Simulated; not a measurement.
Chalcopyrite AgAlS₂ was calculated with PBE0+SOC (PAW).

Output (set-up and result lines):

```
WARN output.stress: scf.exx.energy_threshold = 1e-6 eV is looser than the 8e-8 eV advised for a stress under a hybrid functional (1e-8 eV for each atom of the …
Crystal: 8 atoms, lattice volume = 165.719 Å³
Basis set: ecut = 460 eV, 3705 PW (Γ), exchange–correlation on 96×96×96 points (8 copies of the dense FFT grid, shifted against one another)
Bands: 84, of which v1, the nominal top of the filled ones, is band 68 counted from 1 (67 counted from 0)
Symmetry: 8 space group operations + 8 with time reversal
k-points: 30 of 216 (time reversal used)
Initial density: superposition of atomic densities (chi_scale 0.1, normalization cell, long waves kept (reshape's long-wave potential 0.02 eV rms))
Functional: x = pbe(κ = 0.804, μ = 0.2195149727645171), c = pbe(β = 0.06672455060314922), warm-up for x = 0.75 pbe(κ = 0.804, μ = 0.2195149727645171) + 0.25 exact, c = pbe(β = 0.06672455060314922)
Crystal: 8 atoms, lattice volume = 165.719 Å³
Initial density: handed on by an earlier stage of this run
Functional: x = 0.75 pbe(κ = 0.804, μ = 0.2195149727645171) + 0.25 exact, c = pbe(β = 0.06672455060314922)
Crystal: 8 atoms, lattice volume = 165.719 Å³
SCF 3 converged in 6 iterations: F = -19878.339283 eV  dr2 = 4.14e-10
Free energy (F): -19878.339284 eV
Internal energy: -19878.339284 eV  (E = F + TS)
E sigma→0 (E₀):  -19878.339284 eV
Fermi energy:    7.575159 eV
--- Forces (eV/Å), atoms counted from 1 ---
  atom   1  Al     0.00000000    -0.00000000    -0.00000000
  atom   2  Al     0.00000000     0.00000000    -0.00000000
  atom   3  Ag     0.00000000     0.00000000     0.00000000
  atom   4  Ag     0.00000000    -0.00000000     0.00000000
  atom   5  S     -0.43667713    -0.00000000     0.00000000
  atom   6  S      0.00000000     0.43667713     0.00000000
  atom   7  S      0.43667713     0.00000000     0.00000000
  atom   8  S      0.00000000    -0.43667713     0.00000000
--- Stress (GPa, compression-positive) ---
        1.393858       0.000000       0.000000
        0.000000       1.393858      -0.000000
        0.000000       0.000000       2.022506
  P = ⅓ Tr σ = 1.6034 GPa (16.034 kbar)
```

**Question.** Write an input file that could have produced this run (the log leaves some choices open).

**Answer.** One answer among several that fit: 
Input:
```yaml
crystal:
  lattice:
    - [-2.86, 2.86, 5.065]
    - [2.86, -2.86, 5.065]
    - [2.86, 2.86, -5.065]
  atoms:
    - { symbol: Al, position: [0.5, 0.5, 0.0] }
    - { symbol: Al, position: [0.25, 0.75, 0.5] }
    - { symbol: Ag, position: [0.0, 0.0, 0.0] }
    - { symbol: Ag, position: [0.75, 0.25, 0.5] }
    - { symbol: S, position: [0.875, 0.8372154674, 0.4622154674] }
    - { symbol: S, position: [0.1627845326, 0.625, 0.0377845326] }
    - { symbol: S, position: [0.375, 0.4127845326, 0.5377845326] }
    - { symbol: S, position: [0.5872154674, 0.125, 0.9622154674] }
basis:
  ecutwfc: 460
  ecutrho_ratio: 4
  xc_grid: 2
kpoints:
  mp_grid: { grid: [6, 6, 6] }
hamiltonian:
  xc: pbe0
  dispersion: none
  pseudopotentials: { kind: paw }
scf:
  occupations: { method: fermi_dirac, width: 0.01 }
  convergence: { dr2_threshold: 0.0000000008 }
output:
  forces: true
  stress: true
  eigenvalues: true
magnetization:
  noncollinear: true
  spin_orbit: true
```

The PAW data were made under PBE.

Note: cell and atoms aren't relaxed at this level (largest force component 0.44 eV/Å, pressure 1.6 GPa).

The program is an electronic-structure code.
